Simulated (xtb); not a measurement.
# GFN2-xTB run of C3H4F2S (SMILES FC(F)C1CS1)

Aim: a structure relaxation of C3H4F2S. 

The results are computed with xtb 6.7.1.

3 further runs of the same task are left out: 3 set aside as unsound or not needed.

### 1 The system as given

C3H4F2S has 10 atoms, charge 0, and is taken as a singlet. As SMILES, `FC(F)C1CS1`. All atoms were displaced at random from a relaxed shape. The run starts from this shape.

Bond lengths: F1–C2 1.372 Å, C2–F3 1.332 Å, C2–C4 1.616 Å, C4–C5 1.525 Å, C4–S6 1.839 Å, C5–S6 1.789 Å, C2–H7 1.075 Å, C4–H8 1.081 Å, C5–H9 1.042 Å, C5–H10 1.164 Å. Some angles: F1–C2–F3 106.7°, F1–C2–C4 108.8°, F3–C2–C4 107.1°, C2–C4–C5 114.3°, C2–C4–S6 115.6°, C5–C4–S6 63.5°, C4–C5–S6 66.8°, C4–S6–C5 49.7°, F1–C2–H7 112.8°, F3–C2–H7 107.2°.

### 2 A structure relaxation at GFN2-xTB

Contents of .CHRG:

```
0
```

Contents of .UHF:

```
0
```

Contents of start.xyz:

```xyz
10
C3H4F2S
F     -0.295890    -2.255500     0.693750
C      0.344010    -1.042510     0.646750
F      1.564130    -1.271710     0.162940
C     -0.418300    -0.092840    -0.415310
C     -0.038230     1.380850    -0.326220
S     -1.681300     1.039380     0.294170
H      0.466390    -0.597460     1.618050
H     -0.772190    -0.607880    -1.297740
H      0.794080     1.662530     0.233040
H     -0.060630     1.705160    -1.443610
```

Run with:

```bash
$ xtb --gfn2 --opt vtight -P 1 -- start.xyz > run.log
```

The log of the run:

```text
* xtb version 6.7.1
[...]
          :  # basis functions                  34          :
[...]
          :  # electrons                        36          :
[...]
          :  Hamiltonian                  GFN2-xTB          :
[...]
          :  net charge                          0          :
          :  unpaired electrons                  0          :
[...]
   *** convergence criteria satisfied after 11 iterations ***
[...]
   *** GEOMETRY OPTIMIZATION CONVERGED AFTER 9 ITERATIONS ***
[...]
   *** convergence criteria satisfied after 3 iterations ***
[...]
         ::                     SUMMARY                     ::
         :::::::::::::::::::::::::::::::::::::::::::::::::::::
         :: total energy             -21.149961239075 Eh    ::
         :: gradient norm              0.000118205456 Eh/a0 ::
         :: HOMO-LUMO gap              3.597730793861 eV    ::
         ::.................................................::
         :: SCC energy               -21.287644526796 Eh    ::
         :: -> isotropic ES            0.030066387109 Eh    ::
         :: -> anisotropic ES          0.000502684533 Eh    ::
         :: -> anisotropic XC         -0.002957094260 Eh    ::
         :: -> dispersion             -0.005824294608 Eh    ::
         :: repulsion energy           0.137683287721 Eh    ::
         :: add. restraining           0.000000000000 Eh    ::
         :: total charge              -0.000000000000 e     ::
         :::::::::::::::::::::::::::::::::::::::::::::::::::::
[...]
        18        2.0000           -0.3908974             -10.6369 (HOMO)
        19                         -0.2586832              -7.0391 (LUMO)
[...]
     #   Z          covCN         q      C6AA      α(0)
     1   9 F        0.787    -0.215    11.389     3.986
     2   6 C        3.487     0.305    17.461     6.229
     3   9 F        0.787    -0.224    11.482     4.003
     4   6 C        3.853     0.013    20.315     6.411
     5   6 C        3.801    -0.015    20.846     6.501
     6  16 S        1.961    -0.155   147.575    20.446
     7   1 H        0.923     0.072     2.068     2.249
     8   1 H        0.925     0.078     1.998     2.211
     9   1 H        0.925     0.067     2.121     2.278
    10   1 H        0.926     0.073     2.050     2.239
[...]
     #   Z sym  total        # sym  WBO       # sym  WBO       # sym  WBO
 ---------------------------------------------------------------------------
     1   9 F    1.053 --     2 C    0.956
     2   6 C    3.855 --     4 C    0.985     1 F    0.956     7 H    0.947
                             3 F    0.941
     3   9 F    1.043 --     2 C    0.941
     4   6 C    3.953 --     5 C    1.013     2 C    0.985     8 H    0.963
                             6 S    0.950
     5   6 C    3.949 --     4 C    1.013    10 H    0.975     9 H    0.975
                             6 S    0.967
     6  16 S    1.985 --     5 C    0.967     4 C    0.950
     7   1 H    0.995 --     2 C    0.947
     8   1 H    0.994 --     4 C    0.963
     9   1 H    0.996 --     5 C    0.975
    10   1 H    0.995 --     5 C    0.975
[...]
molecular dipole:
                 x           y           z       tot (Debye)
 q only:        0.136       0.801      -0.233
   full:        0.363       0.792      -0.321       2.360
molecular quadrupole (traceless):
[...]
          | TOTAL ENERGY              -21.149961239075 Eh   |
          | GRADIENT NORM               0.000118205456 Eh/α |
          | HOMO-LUMO GAP               3.597730793861 eV   |
           -------------------------------------------------
[...]
```

Standard error:

```text
normal termination of xtb
```

It also wrote xtbopt.xyz:

```text
10
 energy: -21.149961239075 gnorm: 0.000118205456 xtb: 6.7.1
F           -0.29503105118693       -2.22091544410659        0.70884920363680
C            0.31373915851140       -1.02046863958520        0.60344679223868
F            1.56798232591160       -1.27402825780333        0.14495461199286
C           -0.41883144692571       -0.12352699354839       -0.36277427129985
C           -0.02530461431468        1.30669171807008       -0.43585632590102
S           -1.61899350634786        1.01332579657167        0.34287067978462
H            0.40255485606064       -0.58786369206570        1.61195883303124
H           -0.72452350555198       -0.62963913923803       -1.27252390395193
H            0.75818778478169        1.65779129550786        0.22274785528360
H           -0.05771000093817        1.79865335619761       -1.39785347481499
```

Wall time 0.27 s (1 thread of Intel Xeon at 2.50GHz (Skylake/Cascade Lake), shared host).

Steps, from the record of the run:

```
step  energy from the first frame kept (eV)
   0                                 0.0000
   1                                -0.4666
   2                                -0.5306
   3                                -0.5537
   4                                -0.5550
   5                                -0.5554
   6                                -0.5554
   7                                -0.5554
   8                                -0.5554
```

After the run. Bond lengths: F1–C2 1.350 Å, C2–F3 1.359 Å, C2–C4 1.508 Å, C4–C5 1.485 Å, C4–S6 1.797 Å, C5–S6 1.798 Å, C2–H7 1.101 Å, C4–H8 1.085 Å, C5–H9 1.082 Å, C5–H10 1.081 Å. Some angles: F1–C2–F3 106.1°, F1–C2–C4 111.1°, F3–C2–C4 110.1°, C2–C4–C5 118.4°, C2–C4–S6 116.7°, C5–C4–S6 65.6°, C4–C5–S6 65.6°, C4–S6–C5 48.8°, F1–C2–H7 108.3°, F3–C2–H7 107.9°.

### 3 What came out

At GFN2-xTB:

| quantity | value |
| --- | --- |
| total energy at the end | -21.14996 Eh |
| dipole moment | 2.36 D |
| HOMO energy | -10.64 eV |
| LUMO energy | -7.04 eV |
| HOMO–LUMO gap | 3.60 eV |
| dispersion energy | -15.29 kJ/mol |
| mean polarisability (D4 model) | 56.6 bohr³ |

In words: At the final geometry: Bond lengths: F1–C2 1.350 Å, C2–F3 1.359 Å, C2–C4 1.508 Å, C4–C5 1.485 Å, C4–S6 1.797 Å, C5–S6 1.798 Å, C2–H7 1.101 Å, C4–H8 1.085 Å, C5–H9 1.082 Å, C5–H10 1.081 Å. Some angles: F1–C2–F3 106.1°, F1–C2–C4 111.1°, F3–C2–C4 110.1°, C2–C4–C5 118.4°, C2–C4–S6 116.7°, C5–C4–S6 65.6°, C4–C5–S6 65.6°, C4–S6–C5 48.8°, F1–C2–H7 108.3°, F3–C2–H7 107.9°. The optimisation took 9 steps and changed the energy by -0.555 eV. Mulliken charges run from -0.22 on F3 to +0.30 on C2.
